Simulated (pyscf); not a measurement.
This saddle point was located with ωB97X-D3(BJ)/def2-SVP in PySCF.

```xyz
11

F      2.4107     0.5799    -0.4948
Si     1.1453    -0.2470     0.0944
O     -0.1109     0.8320     0.1853
Si    -1.4203     0.8694     1.1964
H      0.8488    -1.3170    -0.8862
H      1.5259    -0.7392     1.4369
H     -2.2981    -0.4292     1.0135
H     -1.0313     0.8673     2.6294
H     -2.2320     2.0644     0.8384
O     -1.3686    -1.5751     1.0296
H     -1.5439    -1.7704     0.0902
```
Charge 0, spin multiplicity 2.

Surface: doublet, charge 0. Lowest wavenumbers (cm⁻¹): 705i, 55, 85, 120, 135.

Q: Name the species on either side of this saddle.

A: F–SiH₂–O–SiH₂• (SMILES F[SiH2]O[SiH2]) + H₂O (SMILES O) <-> F–SiH₂–O–SiH₃ (SMILES F[SiH2]O[SiH3]) + OH• (SMILES [OH]), a hydrogen abstraction read from left to right: H–O broken and H–Si formed. At ωB97M-D3(BJ)/def2-TZVP it lies +20.9 kcal/mol from the left side and -3.4 kcal/mol from the right (each side as separated species at their lowest minima found). On the reactant side the descent ends in a complex (not fully relaxed), 5.6 kcal/mol under the separated species and 25.1 kcal/mol under the saddle at ωB97X-D3(BJ)/def2-TZVP. On the product side the descent ends in a complex, 4.1 kcal/mol under the separated species and 0.1 kcal/mol under the saddle at ωB97X-D3(BJ)/def2-TZVP. At ωB97M-D3(BJ) the saddle lies under the separated products, which points to a path from their complex (located at ωB97X-D3(BJ) alone), and parting the products costs more than the saddle. This saddle turned up in a search for another step; its sides and bond changes are read from the two ends of the descent. This is the saddle that the search found; another between the same sides may lie lower. The angle at the transferred H is 107°: a side-on saddle, likely not the lowest. Left out: the spin-orbit lowering of OH.
